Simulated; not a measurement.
C₄. Total charge 0; triplet. Geometry PBE-D4/def2-TZVP; atoms count from 1.

```xyz
4

C     0.752    0.018   -0.240
C    -0.752   -0.018    0.240
C    -0.042   -1.178   -0.219
C     0.042    1.178    0.219
```

At PBE0-D4/def2-TZVP a broken-symmetry singlet of charge 0 lies 0.77 eV below the triplet, each at its own geometry. The structure comes from a short search, and lower isomers may exist.

Estimate the Mulliken populations from the PBE0/def2-TZVP orbitals of the program.


| atom | charge (e) | spin (α − β) |
| --- | --- | --- |
| C1 | 0.07 | -0.09 |
| C2 | 0.07 | -0.09 |
| C3 | -0.07 | 1.09 |
| C4 | -0.07 | 1.09 |
Mulliken values and Mayer orders depend strongly on the basis.

Where does the spin sit?

Summed by element: C 2.00, of 2 unpaired in all. Largest on single atoms: C3 1.09, C4 1.09, C1 -0.09.

And the Mayer bond orders between bonded heavy atoms (over 0.3)?

C1–C2 1.00 (1.58 Å); C1–C3 1.11 (1.44 Å); C1–C4 1.11 (1.44 Å); C2–C3 1.11 (1.44 Å); C2–C4 1.11 (1.44 Å). Values over 0.3 also appear between atoms too far apart for a bond (C3–C4 0.59 at 2.40 Å); they arise where an orbital or an unpaired electron spreads over both atoms.
